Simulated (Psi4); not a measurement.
# UBLYP/def2-SVPD run of SiH3SO (SMILES O[SiH2][S])

Aim: the energy change on altering one bond length of SiH3SO at UBLYP/def2-SVPD, from 2 runs. 

The calculation is run with Psi4 1.11.

8 further runs of the same task are left out: 8 that didn't finish.

### Step 1. The molecule

SiH3SO: 6 atoms, total charge 0, spin state doublet. As SMILES, `O[SiH2][S]`. The shape is that of a PBE0-D4/def2-TZVP optimisation. This is one conformer, not always the lowest.

Bond lengths: O1–Si2 1.639 Å, Si2–S3 2.114 Å, O1–H4 0.959 Å, Si2–H5 1.491 Å, Si2–H6 1.479 Å. Angles: O1–Si2–S3 115.7°, O1–Si2–H5 112.5°, O1–Si2–H6 104.9°, S3–Si2–H5 101.6°, S3–Si2–H6 110.7°, Si2–O1–H4 117.8°, H5–Si2–H6 111.7°.

### Step 2. The energy at UBLYP/def2-SVPD

File calc.py:

```python
import psi4

psi4.set_memory('1600 MB')
psi4.set_num_threads(1)
psi4.core.set_output_file('run.log', False)

mol = psi4.geometry("""
0 2
O     -0.506200    -1.252800     0.071600
Si     0.267300     0.188600     0.177600
S     -0.863300     1.879100    -0.400100
H     -0.970300    -1.452500    -0.743200
H      1.434000     0.278400    -0.746100
H      0.680600     0.295200     1.593900
symmetry c1
no_reorient
no_com
""")

psi4.set_options({
    'basis': 'def2-SVPD',
    'reference': 'uks',
    'puream': True,
    'e_convergence': 1e-09,
    'd_convergence': 1e-08,
    'scf_type': 'pk',
    'dft_radial_points': 99,
    'dft_spherical_points': 590,
    'maxiter': 200,
})

e, wfn = psi4.energy("blyp", molecule=mol, return_wfn=True)
psi4.oeprop(wfn, "LOWDIN_CHARGES", "MAYER_INDICES", "WIBERG_LOWDIN_INDICES")
print(f'total energy {e:.8f} hartree = {e * 27.211386:.5f} eV')
```

The run is started by

```console
$ python calc.py
```

run.log:

```text
[...]
  Running in c1 symmetry.
[...]
  Nuclear repulsion =  143.416103855826407
[...]
  Multiplicity = 2
[...]
  Nalpha       = 21
  Nbeta        = 20
[...]
    Number of basis functions: 98
[...]
   @UKS iter   1:  -764.17324381918706   -4.55944e-02   8.35322e-03 ADIIS/DIIS
[...]
   @UKS iter  17:  -764.45206339433707    9.09495e-13   4.50836e-09 DIIS
[...]
   @S^2 Observed:                7.525512641E-01
[...]
    Orbital Energies [Eh]
    ---------------------
    Alpha Occupied:
       1A    -88.122575     2A    -65.525810     3A    -18.809629
       4A     -7.695787     5A     -5.736887     6A     -5.726650
       7A     -5.721069     8A     -5.108060     9A     -3.531779
      10A     -3.530456    11A     -3.528956    12A     -0.920865
      13A     -0.655082    14A     -0.521320    15A     -0.423993
      16A     -0.357218    17A     -0.345163    18A     -0.308139
      19A     -0.281804    20A     -0.262933    21A     -0.238903
    Alpha Virtual:
      22A     -0.028954    23A     -0.005536    24A      0.005621
      25A      0.021110    26A      0.035560    27A      0.042491
[...]
  @UKS Final Energy:  -764.45206339433707
   => Energetics <=
    Nuclear Repulsion Energy =            143.4161038558264067
    One-Electron Energy =               -1341.2332836633959232
    Two-Electron Energy =                 489.6308847728262208
    DFT Exchange-Correlation Energy =     -56.2657683595936646
    Empirical Dispersion Energy =           0.0000000000000000
    VV10 Nonlocal Energy =                  0.0000000000000000
    Total Energy =                       -764.4520633943370740
[...]
 Multipole Moments:
 ------------------------------------------------------------------------------------
     Multipole            Electronic (a.u.)      Nuclear  (a.u.)        Total (a.u.)
 ------------------------------------------------------------------------------------
 L = 1.  Multiply by 2.5417464519 to convert [e a0] to [Debye]
 Dipole X            :         24.6286482          -24.5208972            0.1077509
 Dipole Y            :        -41.4912718           41.2049112           -0.2863606
 Dipole Z            :          5.8161535           -6.1185552           -0.3024018
 Magnitude           :                                                    0.4301854
[...]
```

The script printed:

```text
total energy -764.45206339 hartree = -20801.80018 eV
```

It took 20 s on 1 thread of AMD EPYC 9R45 (Zen 5), shared host; peak memory 0.83 GiB.

### Step 3. The distorted shape: energy and gradient at UBLYP/def2-SVPD

File calc.in:

```
memory 1600 MB

molecule {
  0 2
  O     -0.892955    -1.973509     0.018599
  Si     0.267300     0.188600     0.177600
  S     -0.863300     1.879100    -0.400100
  H     -1.357055    -2.173209    -0.796201
  H      1.434000     0.278400    -0.746100
  H      0.680600     0.295200     1.593900
  units angstrom
  symmetry c1
}

set reference uks
set puream true
set e_convergence 1e-09
set d_convergence 1e-08
set scf_type pk
set dft_radial_points 99
set dft_spherical_points 590
set maxiter 200

E, wfn = gradient("blyp/def2-SVPD", return_wfn=True)
oeprop(wfn, "DIPOLE", "MAYER_INDICES", "WIBERG_LOWDIN_INDICES")
print_variables()
```

The run is started by

```console
$ psi4 -n 1 calc.in calc.out
```

calc.out (excerpt; [...] marks lines left out):

```text
[...]
  Running in c1 symmetry.
[...]
  Nuclear repulsion =  125.491808266900478
[...]
  Multiplicity = 2
[...]
  Nalpha       = 21
  Nbeta        = 20
[...]
    Number of basis functions: 98
[...]
   @UKS iter   1:  -763.97532368765246   -2.07997e-01   9.33965e-03 ADIIS/DIIS
[...]
   @UKS iter  99:  -764.36486430122250   -3.52429e-12   3.15246e-09 DIIS
[...]
   @S^2 Observed:                7.551176500E-01
[...]
  @UKS Final Energy:  -764.36486430122250
   => Energetics <=
    Nuclear Repulsion Energy =            125.4918082669004775
    One-Electron Energy =               -1305.2617055024379624
    Two-Electron Energy =                 471.4908281373898262
    DFT Exchange-Correlation Energy =     -56.0857952030748876
    Empirical Dispersion Energy =           0.0000000000000000
    VV10 Nonlocal Energy =                  0.0000000000000000
    Total Energy =                       -764.3648643012224966
[...]
  -Total Gradient:
     Atom            X                  Y                   Z
    ------   -----------------  -----------------  -----------------
       1       -0.034566988670    -0.042884224009    -0.030881110268
       2        0.024081949797     0.021278447926     0.014011703482
       3        0.003546962343     0.006480797335    -0.001386388258
       4        0.006796737292    -0.004391135081     0.021656599418
       5       -0.002375856082     0.009458988063     0.002353617429
       6        0.002512138864     0.010057964854    -0.005761202023
[...]
 Multipole Moments:
 ------------------------------------------------------------------------------------
     Multipole            Electronic (a.u.)      Nuclear  (a.u.)        Total (a.u.)
 ------------------------------------------------------------------------------------
 L = 1.  Multiply by 2.5417464519 to convert [e a0] to [Debye]
 Dipole X            :         -1.3958350            1.9096802            0.5138452
 Dipole Y            :          3.0623320           -2.6229375            0.4393945
 Dipole Z            :         -0.5296399            0.3129703           -0.2166695
 Magnitude           :                                                    0.7099648
[...]
```

Run time: 98 s. Hardware: 1 thread of AMD EPYC 9R45 (Zen 5), shared host; peak memory 0.81 GiB.

### Step 4. What came out

At UBLYP/def2-SVPD:

| quantity | value |
| --- | --- |
| first shape: total energy | -764.45206 Eh |
| first shape: dipole moment | 1.09 D |
| first shape: HOMO energy (highest over α and β) | -6.21 eV |
| first shape: LUMO energy (lowest over α and β) | -5.78 eV |
| first shape: ⟨S²⟩ | 0.753 |
| distorted shape: total energy | -764.36486 Eh |
| distorted shape: dipole moment | 1.80 D |
| distorted shape: HOMO energy (highest over α and β) | -6.26 eV |
| distorted shape: LUMO energy (lowest over α and β) | -6.22 eV |
| distorted shape: ⟨S²⟩ | 0.755 |
| distorted shape: largest force on an atom | 3.247 eV/Å |
| energy change with the O1–Si2 bond stretched from 1.639 to 2.459 Å | 2.373 eV |

**Reading.** With the O1–Si2 bond stretched from 1.639 to 2.459 Å the energy rises by 2.37 eV (55 kcal/mol). The first shape isn't relaxed at this level, so the change isn't measured from a minimum.
